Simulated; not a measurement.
System: O2, charge 0, triplet. O2 (SMILES O=O, triplet).
B3LYP-D3(BJ)/def2-TZVP minimum from the program:
```xyz
2

O      0.0000     0.0000    -0.6021
O      0.0000     0.0000     0.6021
```
Charge 0, spin multiplicity 3.

Wanted: enthalpy of formation at 298 K (by atomisation, with harmonic B3LYP-D3(BJ) thermal terms and the atoms' measured values of the G2/97 table; no spin-orbit terms), in kJ/mol. Open shells are spin-unrestricted; no spin-orbit coupling. CBS(X,Y): correlation extrapolated as X^-3, Hartree-Fock from the larger set (Q,5: extrapolated as (X+1)exp(-9√X)). A bracket is a step between two methods taken in the basis named. Functionals run without relativity, which enters their misses. '+ core + X2C': CCSD(T) terms for core correlation (cc-pwCVTZ) and scalar relativity (cc-pVTZ-DK). The UHF reference of O2 (O=O, triplet) is spin-contaminated (<S^2> up to 0.05 over the pure value in the sets run).

Reference: 0.0 kcal/mol, 0.0 kJ/mol, by definition for an element in its standard state, so that a miss here is one of the atomisation energy; atomic spin-orbit terms, which the calculations lack, would raise the computed values.

### Question
How far off this value is PBE/def2-TZVPD, in which direction, and which of these levels come nearer: r2SCAN/def2-TZVPD, B3LYP/def2-TZVPD, PBE0/def2-TZVPD, wB97M-V/def2-TZVPD, CCSD(T)/CBS(cc-pVQZ,cc-pV5Z) + core + X2C, CCSD(T)/CBS(cc-pVQZ,cc-pV5Z) + [CCSDT(Q) - CCSD(T)]/cc-pVTZ + [CCSDTQ - CCSDT(Q)]/cc-pVDZ + core + X2C?

### Answer
PBE gives -96.6 kJ/mol, 96.6 kJ/mol below it. Errors of the others: r2SCAN/def2-TZVPD -38.6; B3LYP/def2-TZVPD -13.4; PBE0/def2-TZVPD -16.1; wB97M-V/def2-TZVPD -10.3; CCSD(T)/CBS(cc-pVQZ,cc-pV5Z) + core + X2C 1.8; CCSD(T)/CBS(cc-pVQZ,cc-pV5Z) + [CCSDT(Q) - CCSD(T)]/cc-pVTZ + [CCSDTQ - CCSDT(Q)]/cc-pVDZ + core + X2C -0.6 kJ/mol. Nearer than PBE: r2SCAN/def2-TZVPD, B3LYP/def2-TZVPD, PBE0/def2-TZVPD, wB97M-V/def2-TZVPD, CCSD(T)/CBS(cc-pVQZ,cc-pV5Z) + core + X2C, CCSD(T)/CBS(cc-pVQZ,cc-pV5Z) + [CCSDT(Q) - CCSD(T)]/cc-pVTZ + [CCSDTQ - CCSDT(Q)]/cc-pVDZ + core + X2C.
